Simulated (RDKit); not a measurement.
# C6H8 (bicyclo[2.2.0]hex-1(4)-ene) at 3 levels

Wanted: a comparison of 3 runs (MMFF94, UFF, extended Hückel) of C6H8 (bicyclo[2.2.0]hex-1(4)-ene). 

The results are computed with RDKit 2026.09.1.

## 1. The molecule

C6H8 has 14 atoms, charge 0, and is taken as a singlet. As SMILES, `C1CC2=C1CC2`. The shape is that of a GFN2-xTB optimisation.

Bond lengths: C1–C2 1.576 Å, C2–C3 1.517 Å, C1–C4 1.518 Å, C3–C4 1.323 Å, C4–C5 1.517 Å, C3–C6 1.518 Å, C5–C6 1.576 Å, C1–H7 1.089 Å, C1–H8 1.088 Å, C2–H9 1.088 Å, C2–H10 1.089 Å, C5–H11 1.089 Å, C5–H12 1.089 Å, C6–H13 1.089 Å, C6–H14 1.088 Å. Some angles: C1–C2–C3 85.3°, C2–C1–C4 85.2°, C2–C3–C4 94.8°, C2–C3–C6 170.4°, C4–C3–C6 94.8°, C1–C4–C3 94.8°, C1–C4–C5 170.4°, C3–C4–C5 94.8°, C4–C5–C6 85.3°, C3–C6–C5 85.2°.

## 2. The energy at MMFF94 (run 1)

Contents of mol.xyz:

```xyz
14

C     -0.215330     1.065050     1.314380
C      0.801220    -0.124420     1.499450
C      0.426920    -0.499260     0.077780
C     -0.426600     0.499350    -0.077840
C     -0.799300     0.125960    -1.500180
C      0.213790    -1.066260    -1.313620
H     -1.081350     1.027390     1.972810
H      0.233450     2.055770     1.357780
H      1.834930     0.182570     1.647830
H      0.520160    -0.845040     2.265450
H     -1.833850    -0.177810    -1.653670
H     -0.512310     0.847040    -2.263580
H     -0.239860    -2.055290    -1.352090
H      1.078130    -1.035060    -1.974500
```

Contents of run.py:

```python
import json
import numpy as np
from rdkit import Chem
from rdkit.Chem import AllChem
from rdkit.Chem import rdDetermineBonds

mol = Chem.MolFromXYZFile("mol.xyz")
rdDetermineBonds.DetermineBonds(mol, charge=0)
print("perceived SMILES:", Chem.MolToSmiles(Chem.RemoveHs(mol)))
symbols = [a.GetSymbol() for a in mol.GetAtoms()]
start = mol.GetConformer().GetPositions().copy()

props = AllChem.MMFFGetMoleculeProperties(mol, mmffVariant="MMFF94")
ff = AllChem.MMFFGetMoleculeForceField(mol, props)
e = ff.CalcEnergy()
g = np.array(ff.CalcGrad()).reshape(-1, 3)
print(f"MMFF94 energy {e:.5f} kcal/mol, gradient norm {np.linalg.norm(g):.4f} kcal/mol/angstrom")
print("atom  type  charge   gradient")
for i, a in enumerate(symbols):
    print(f"{a:<2}{i + 1:<3} {props.GetMMFFAtomType(i):4d} {props.GetMMFFPartialCharge(i):8.4f}  " + " ".join(f"{c:9.4f}" for c in g[i]))
names = ["Bond", "Angle", "StretchBend", "Oop", "Torsion", "VdW", "Ele"]
terms = []
for name in names:
    for other in names:
        getattr(props, f"SetMMFF{other}Term")(other == name)
    terms.append(AllChem.MMFFGetMoleculeForceField(mol, props).CalcEnergy())
    print(f"{name:<12} {terms[-1]:11.5f} kcal/mol")
json.dump(dict(symbols=symbols, start=start.tolist(), energy=e, gradient=g.tolist(), charges_other=[props.GetMMFFPartialCharge(i) for i in range(len(symbols))], atom_types=[str(props.GetMMFFAtomType(i)) for i in range(len(symbols))], energy_term_names=names, energy_terms=terms), open("results.json", "w"))
```

Launch:

```console
$ python run.py
```

What it wrote:

```text
perceived SMILES: C1CC2=C1CC2
MMFF94 energy 42.01937 kcal/mol, gradient norm 78.6115 kcal/mol/angstrom
atom  type  charge   gradient
C 1     20   0.1380    10.1385    8.1574   35.1100
C 2     20   0.1380     4.2397   15.1328   33.5897
C 3     30  -0.2760     9.6579  -12.0616    1.9742
C 4     30  -0.2760    -9.7219   11.9692   -1.9996
C 5     20   0.1380    -4.2032  -15.1994  -33.3387
C 6     20   0.1380    -9.5924   -7.6575  -35.3004
H 7      5   0.0000     2.7998   -0.4296   -3.6042
H 8      5   0.0000    -1.7669   -3.9654   -1.2935
H 9      5   0.0000    -3.9796   -1.3553   -1.8786
H 10     5   0.0000     0.5515    2.1553   -3.9296
H 11     5   0.0000     3.5198    1.2050    1.6324
H 12     5   0.0000    -0.3860   -2.1089    4.1059
H 13     5   0.0000     1.6258    3.8827    1.5277
H 14     5   0.0000    -2.8830    0.2752    3.4048
Bond             1.64007 kcal/mol
Angle           28.90456 kcal/mol
StretchBend      1.21181 kcal/mol
Oop              0.00013 kcal/mol
Torsion          4.90166 kcal/mol
VdW              2.61947 kcal/mol
Ele              2.74167 kcal/mol
```

It took 0.16 s on 1 thread of Arm Neoverse V2, shared host.

## 3. A single-point energy at UFF (run 2)

Contents of mol.sdf:

```

     RDKit          3D

 14 15  0  0  0  0  0  0  0  0999 V2000
   -0.2153    1.0650    1.3144 C   0  0  0  0  0  0  0  0  0  0  0  0
    0.8012   -0.1244    1.4994 C   0  0  0  0  0  0  0  0  0  0  0  0
    0.4269   -0.4993    0.0778 C   0  0  0  0  0  0  0  0  0  0  0  0
   -0.4266    0.4994   -0.0778 C   0  0  0  0  0  0  0  0  0  0  0  0
   -0.7993    0.1260   -1.5002 C   0  0  0  0  0  0  0  0  0  0  0  0
    0.2138   -1.0663   -1.3136 C   0  0  0  0  0  0  0  0  0  0  0  0
   -1.0814    1.0274    1.9728 H   0  0  0  0  0  0  0  0  0  0  0  0
    0.2334    2.0558    1.3578 H   0  0  0  0  0  0  0  0  0  0  0  0
    1.8349    0.1826    1.6478 H   0  0  0  0  0  0  0  0  0  0  0  0
    0.5202   -0.8450    2.2654 H   0  0  0  0  0  0  0  0  0  0  0  0
   -1.8338   -0.1778   -1.6537 H   0  0  0  0  0  0  0  0  0  0  0  0
   -0.5123    0.8470   -2.2636 H   0  0  0  0  0  0  0  0  0  0  0  0
   -0.2399   -2.0553   -1.3521 H   0  0  0  0  0  0  0  0  0  0  0  0
    1.0781   -1.0351   -1.9745 H   0  0  0  0  0  0  0  0  0  0  0  0
  2  1  1  0
  3  2  1  0
  4  3  2  0
  4  1  1  0
  5  4  1  0
  6  5  1  0
  6  3  1  0
  7  1  1  0
  8  1  1  0
  9  2  1  0
 10  2  1  0
 11  5  1  0
 12  5  1  0
 13  6  1  0
 14  6  1  0
M  END
$$$$
```

Contents of ff.py:

```python
import json
import numpy as np
from rdkit import Chem
from rdkit.Chem import AllChem

molecule = Chem.MolFromMolFile("mol.sdf", removeHs=False)
symbols = [a.GetSymbol() for a in molecule.GetAtoms()]
start = molecule.GetConformer().GetPositions().copy()

ff = AllChem.UFFGetMoleculeForceField(molecule)
e = ff.CalcEnergy()
g = np.array(ff.CalcGrad()).reshape(-1, 3)
print(f"UFF energy {e:.5f} kcal/mol, gradient norm {np.linalg.norm(g):.4f} kcal/mol/angstrom")
json.dump(dict(symbols=symbols, start=start.tolist(), energy=e, gradient=g.tolist()), open("results.json", "w"))
```

Launch:

```console
$ python ff.py
```

What it wrote:

```text
UFF energy 493.36614 kcal/mol, gradient norm 273.3762 kcal/mol/angstrom
```

Wall time 0.16 s (1 thread of Arm Neoverse V2, shared host).

## 4. The charge distribution at extended Hückel (run 3)

mol.xyz is that of step 2.

Contents of run.py:

```python
import json
import numpy as np
from rdkit import Chem
from rdkit.Chem import AllChem
from rdkit.Chem import rdDetermineBonds
from rdkit.Chem import rdEHTTools

molecule = Chem.MolFromXYZFile("mol.xyz")
symbols = [a.GetSymbol() for a in molecule.GetAtoms()]
start = molecule.GetConformer().GetPositions().copy()

ok, res = rdEHTTools.RunMol(molecule, keepOverlapAndHamiltonianMatrices=True)
if not ok:
    raise RuntimeError("the extended Hueckel run failed")
eps = np.array(res.GetOrbitalEnergies())
nel = res.numElectrons
homo = (nel + 1) // 2 - 1
print(f"{res.numOrbitals} orbitals, {nel} valence electrons, sum of one-electron energies {res.totalEnergy:.4f} eV")
for i in range(max(0, homo - 5), min(len(eps), homo + 6)):
    print(f"{i + 1:4d} {eps[i]:10.4f} eV", "(HOMO)" if i == homo else "(LUMO)" if i == homo + 1 else "")
q = np.array(res.GetAtomicCharges())
print("Mulliken charges:", " ".join(f"{a}{i + 1}={c:+.3f}" for i, (a, c) in enumerate(zip(symbols, q))))
op = res.GetReducedOverlapPopulationMatrix()
pairs = [(k, i, op[i * (i + 1) // 2 + k]) for i in range(len(symbols)) for k in range(i) if abs(op[i * (i + 1) // 2 + k]) > 0.1]
print("reduced overlap populations above 0.1")
for k, i, p in pairs:
    print(f"  {symbols[k]}{k + 1}-{symbols[i]}{i + 1} {p:7.3f}")
json.dump(dict(symbols=symbols, start=start.tolist(), energy=res.totalEnergy * 23.060548, homo=eps[homo], lumo=eps[homo + 1] if homo + 1 < len(eps) else None, orbital_energies=eps.round(4).tolist(), charges_mulliken=q.tolist(), bond_orders=[[k + 1, i + 1, round(p, 4)] for k, i, p in pairs], nel=nel), open("results.json", "w"))
```

Launch:

```console
$ python run.py
```

What it wrote:

```text
32 orbitals, 32 valence electrons, sum of one-electron energies -565.1436 eV
  11   -14.8858 eV
  12   -14.5676 eV
  13   -13.5220 eV
  14   -12.8702 eV
  15   -12.4014 eV
  16   -11.6772 eV (HOMO)
  17    -7.6398 eV (LUMO)
  18    -0.8814 eV
  19     0.2304 eV
  20     3.1319 eV
  21     3.1538 eV
Mulliken charges: C1=+0.030 C2=+0.031 C3=-0.153 C4=-0.153 C5=+0.031 C6=+0.030 H7=+0.023 H8=+0.023 H9=+0.023 H10=+0.023 H11=+0.023 H12=+0.023 H13=+0.023 H14=+0.023
reduced overlap populations above 0.1
  C1-C2   0.703
  C1-C3  -0.165
  C2-C3   0.686
  C1-C4   0.686
  C2-C4  -0.165
  C3-C4   1.304
  C3-C5  -0.165
  C4-C5   0.686
  C3-C6   0.686
  C4-C6  -0.165
  C5-C6   0.703
  C1-H7   0.792
  C1-H8   0.792
  C2-H9   0.792
  C2-H10   0.792
  C5-H11   0.791
  C5-H12   0.792
  C6-H13   0.791
  C6-H14   0.792
```

It took 0.16 s on 1 thread of Arm Neoverse V2, shared host.

Atomic charges (e):

```tsv
atom	Mulliken
C1	+0.030
C2	+0.031
C3	-0.153
C4	-0.153
C5	+0.031
C6	+0.030
H7	+0.023
H8	+0.023
H9	+0.023
H10	+0.023
H11	+0.023
H12	+0.023
H13	+0.023
H14	+0.023
```

## 5. All runs side by side

```tsv
run	level	task	energy (Eh)	largest force (eV/Å)	wall time
1	MMFF94	energy	0.066962	1.624	0.16 s
2	UFF	energy	0.786229	5.487	0.16 s
3	extended Hückel	properties	-20.768642	–	0.16 s
```

## 6. Results

| quantity | value |
| --- | --- |
| run 3: sum of orbital energies | -20.76864 Eh |
| run 3: HOMO energy | -11.68 eV |
| run 3: LUMO energy | -7.64 eV |
| run 3: HOMO–LUMO gap | 4.04 eV |

In words: Force-field and semi-empirical energies have zeros of their own, so their totals don't compare. All runs together took 0.48 s, the longest 0.16 s.
